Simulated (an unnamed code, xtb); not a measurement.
Molecule: C$_{4}$H$_{5}$, net charge 0, doublet state. It need not be the lowest isomer of its formula. 
Structure (B3LYP-D3(BJ)/def2-TZVP (unnamed code) minimum search):
SMILES: [CH]1C=CC1
```xyz
9

C      0.0104    -0.7333     0.7405
C     -0.1536     0.6505     0.7726
C      0.1554    -0.7767    -0.6451
C     -0.0106     0.7416    -0.7489
H      0.0213    -1.4944     1.5091
H     -0.3171     1.3823     1.5486
H      0.3196    -1.5575    -1.3716
H      0.8622     1.2907    -1.1113
H     -0.8961     1.0863    -1.2889
```
Charge 0, spin multiplicity 2.

Harmonic wavenumbers from GFN2-xTB (xtb, at its own minimum), cm⁻¹: 364, 530, 588, 834, 904, 941, 967, 980, 1009, 1033, 1151, 1185, 1206, 1311, 1442, 1481, 2970, 2991, 3115, 3151, 3165.

Q: Give the harmonic wavenumbers at B3LYP-D3(BJ)/def2-TZVP (unnamed code, finite differences of forces, unscaled).

A: 391, 538, 551, 866, 898, 911, 927, 959, 1005, 1082, 1174, 1187, 1229, 1333, 1435, 1485, 3034, 3069, 3191, 3224, 3235 cm⁻¹. Zero-point energy 45.4 kcal/mol.

Q: From these and the geometry, give the ideal-gas thermochemistry at 298.15 K and 1 atm (rigid rotor, harmonic oscillator).

A: Point group C2v, rotational symmetry number 2. Rotational constants 14.31, 13.13, 7.156 GHz. S(trans) 37.83, S(rot) 21.62, S(vib) 3.12, S(elec, spin only) 1.38, S 63.9 cal/(mol K). H(298) - H(0) 3.06 kcal/mol; G - E(el) 29.3 kcal/mol.
